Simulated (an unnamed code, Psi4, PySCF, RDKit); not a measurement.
Pair of molecules: H2O (SMILES O) (first 3 atoms) with CH4 (SMILES C); geometry from B3LYP-D3(BJ)/def2-TZVP, rigid monomers moved along the line of their centres of mass till H3···C4 is 3.84 Å.
(charge 0, multiplicity 1):
```xyz
8

O     -0.1179     0.4764    -0.5500
H      0.7118     0.0254    -0.3627
H     -0.4437     0.7588     0.3109
C      0.0135    -0.2993     3.9766
H      1.0216     0.0147     3.7077
H     -0.6501     0.5656     3.9769
H     -0.3472    -1.0404     3.2645
H      0.0279    -0.7352     4.9742
```

```json
[
 {"level": "UFF", "interaction energy (kcal/mol)": "-0.24", "minus CCSD(T)/CBS(aug-cc-pVDZ, aug-cc-pVTZ)": "0.05"},
 {"level": "HF/aug-cc-pVTZ", "interaction energy (kcal/mol)": "-0.10", "minus CCSD(T)/CBS(aug-cc-pVDZ, aug-cc-pVTZ)": "0.19"},
 {"level": "PBE/def2-TZVPPD", "interaction energy (kcal/mol)": "-0.25", "minus CCSD(T)/CBS(aug-cc-pVDZ, aug-cc-pVTZ)": "0.05"},
 {"level": "r2SCAN/def2-TZVPPD", "interaction energy (kcal/mol)": "-0.24", "minus CCSD(T)/CBS(aug-cc-pVDZ, aug-cc-pVTZ)": "0.06"},
 {"level": "r2SCAN-D3(BJ)/def2-TZVPPD", "interaction energy (kcal/mol)": "-0.35", "minus CCSD(T)/CBS(aug-cc-pVDZ, aug-cc-pVTZ)": "-0.05"},
 {"level": "B3LYP/6-31G*", "interaction energy (kcal/mol)": "-0.08", "minus CCSD(T)/CBS(aug-cc-pVDZ, aug-cc-pVTZ)": "0.22"},
 {"level": "B3LYP/6-31G* (no counterpoise)", "interaction energy (kcal/mol)": "-0.16", "minus CCSD(T)/CBS(aug-cc-pVDZ, aug-cc-pVTZ)": "0.13"},
 {"level": "B3LYP/def2-TZVPPD", "interaction energy (kcal/mol)": "-0.04", "minus CCSD(T)/CBS(aug-cc-pVDZ, aug-cc-pVTZ)": "0.26"},
 {"level": "PBE0-D3(BJ)/def2-TZVPPD", "interaction energy (kcal/mol)": "-0.39", "minus CCSD(T)/CBS(aug-cc-pVDZ, aug-cc-pVTZ)": "-0.09"},
 {"level": "PBE0-D4/def2-TZVPPD", "interaction energy (kcal/mol)": "-0.33", "minus CCSD(T)/CBS(aug-cc-pVDZ, aug-cc-pVTZ)": "-0.03"},
 {"level": "M06-2X/6-31G* (no counterpoise)", "interaction energy (kcal/mol)": "-0.33", "minus CCSD(T)/CBS(aug-cc-pVDZ, aug-cc-pVTZ)": "-0.04"},
 {"level": "MP2/6-31G*", "interaction energy (kcal/mol)": "-0.18", "minus CCSD(T)/CBS(aug-cc-pVDZ, aug-cc-pVTZ)": "0.12"},
 {"level": "MP2/aug-cc-pVDZ", "interaction energy (kcal/mol)": "-0.26", "minus CCSD(T)/CBS(aug-cc-pVDZ, aug-cc-pVTZ)": "0.04"},
 {"level": "MP2/aug-cc-pVTZ", "interaction energy (kcal/mol)": "-0.27", "minus CCSD(T)/CBS(aug-cc-pVDZ, aug-cc-pVTZ)": "0.03"},
 {"level": "SCS-MP2/aug-cc-pVTZ", "interaction energy (kcal/mol)": "-0.23", "minus CCSD(T)/CBS(aug-cc-pVDZ, aug-cc-pVTZ)": "0.07"},
 {"level": "CCSD/aug-cc-pVTZ", "interaction energy (kcal/mol)": "-0.26", "minus CCSD(T)/CBS(aug-cc-pVDZ, aug-cc-pVTZ)": "0.04"},
 {"level": "CCSD(T)/aug-cc-pVDZ", "interaction energy (kcal/mol)": "-0.27", "minus CCSD(T)/CBS(aug-cc-pVDZ, aug-cc-pVTZ)": "0.03"},
 {"level": "CCSD(T)/aug-cc-pVTZ", "interaction energy (kcal/mol)": "-0.29", "minus CCSD(T)/CBS(aug-cc-pVDZ, aug-cc-pVTZ)": "0.01"},
 {"level": "CCSD(T)/CBS(aug-cc-pVDZ, aug-cc-pVTZ)", "interaction energy (kcal/mol)": "-0.30", "minus CCSD(T)/CBS(aug-cc-pVDZ, aug-cc-pVTZ)": "0.00"},
 {"level": "SAPT0/jun-cc-pV(D+d)Z", "interaction energy (kcal/mol)": "-0.20", "minus CCSD(T)/CBS(aug-cc-pVDZ, aug-cc-pVTZ)": "0.10"}
]
```

 The comparison column counts from a level with limits of its own.

The rows run from -0.39 (PBE0-D3(BJ)/def2-TZVPPD) to -0.04 kcal/mol (B3LYP/def2-TZVPPD). In aug-cc-pVTZ the value moves HF -0.10, MP2 -0.27, CCSD -0.26, CCSD(T) -0.29, a shift of -0.18 from HF to CCSD(T). From aug-cc-pVDZ to aug-cc-pVTZ CCSD(T) changes by -0.02. The dispersion term adds -0.11 in r2SCAN-D3(BJ). The 3 functionals in def2-TZVPPD without D3 or D4 span 0.20, from PBE to B3LYP.

Monomers are frozen at their geometry in the pair; levels with a basis set take the counterpoise correction. Rows marked so take none. RDKit's UFF carries no charges.

Cores are frozen in the correlated methods. CBS(a, b) extrapolates the correlation energy as X⁻³ and adds the Hartree–Fock energy of set b. Rows in 6-31G* carry no dispersion term and start afresh at each structure (6-31G* with six Cartesian d functions). MP2/6-31G* freezes PySCF's default core.

The values were computed with the unnamed code (Gaussian orbitals); Psi4 for SAPT; PySCF for 6-31G* rows, the dispersion terms; RDKit for the force fields. Each number belongs to the level named beside it.

The unnamed code is a program for electronic structure.
